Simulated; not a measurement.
Reaction: C2H6 (SMILES CC) → 2 CH3 (SMILES [CH3], doublet) (the C-C bond breaks)
Each species at its own B3LYP-D3(BJ)/def2-TZVP minimum.

Quantity: bond dissociation energy (electronic), in kcal/mol. Open shells are spin-unrestricted; no spin-orbit coupling. CBS(X,Y): correlation extrapolated as X^-3, Hartree-Fock from the larger set (Q,5: extrapolated as (X+1)exp(-9√X)). A bracket is a step between two methods taken in the basis named. The functionals are non-relativistic, so their misses hold any scalar relativity. Double hybrids freeze cores in their MP2 part. '+ core + X2C': CCSD(T) terms for core correlation (cc-pwCVTZ) and scalar relativity (cc-pVTZ-DK).

CCSD(T)/CBS(cc-pVQZ,cc-pV5Z) + [CCSDT(Q) - CCSD(T)]/cc-pVDZ + core + X2C gives 97.4 kcal/mol.

**Question.** What does PBE/def2-TZVPD give here, and how do the other levels compare?

**Answer.** PBE gives 97.0 kcal/mol, 0.4 kcal/mol below it. Differences of the others: r2SCAN/def2-TZVPD -8.2; PBE0/def2-TZVPD -2.0; wB97M-V/def2-TZVPD 0.8; B2PLYP/def2-TZVPD -3.4; CCSD(T)/CBS(cc-pVQZ,cc-pV5Z) + core + X2C 0.0 kcal/mol. Nearer than PBE: CCSD(T)/CBS(cc-pVQZ,cc-pV5Z) + core + X2C.
